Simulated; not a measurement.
**Ligand exchange: BH2(CH3) + C4H10S → BH(CH3)(SH) + C4H10**

Species: BH2(CH3), singlet; C4H10S `CC(C)CS`, singlet; BH(CH3)(SH), singlet; C4H10 (isobutane) `CC(C)C`, singlet. The partners trade H for SH: B–H and C–SH bonds give way to B–SH and C–H.

Shapes, held fixed at every level: PBE0-D4/def2-TZVP. Flexible molecules stand in one conformer, not always the lowest. Programs: an electronic-structure code. Electronic energies: no zero-point or thermal term.

| level | kind | ΔE (kJ/mol) | less CCSD(T)/CBS estimate | core time (sum over the molecules) |
| --- | --- | --- | --- | --- |
| HF/def2-TZVPP | Hartree–Fock | -148.6 | +3.3 | – |
| PBE-D4/def2-TZVPP | GGA | -160.1 | -8.2 | 24 s |
| r2SCAN-D4/def2-TZVPP | meta-GGA | -161.3 | -9.4 | 34 s |
| B3LYP-D4/def2-TZVPP | global hybrid | -154.0 | -2.1 | 42 s |
| wB97M-V/def2-TZVPP | range-separated hybrid | -152.5 | -0.6 | 77 s |
| CCSD/def2-TZVPP | coupled cluster or CI | -153.2 | -1.3 | – |
| CCSD(T)/CBS estimate | coupled cluster or CI | -151.9 | 0.0 | 20 min |

The highest level, CCSD(T)/CBS estimate, gives ΔE = -151.9 kJ/mol; the levels span -161.3 to -148.6. The column of differences is taken from that level and isn't an error. No measured value is set beside it here. The CBS estimate extrapolates MP2 from def2-TZVPP and def2-QZVPP and adds CCSD(T) − MP2 in the triple-zeta set, cores frozen. Core time is wall time times threads, on shared x86 and Arm servers, and rough.

Run times: 23 of the runs behind this (inputs of 7 to 15 atoms) took 1.5 s to 16 min of wall time each (median 4.6 s), on 2 to 4 threads of Arm Neoverse V1 or Intel Xeon 6975P-C (where recorded). Some hosts were shared, and the program was a development build.
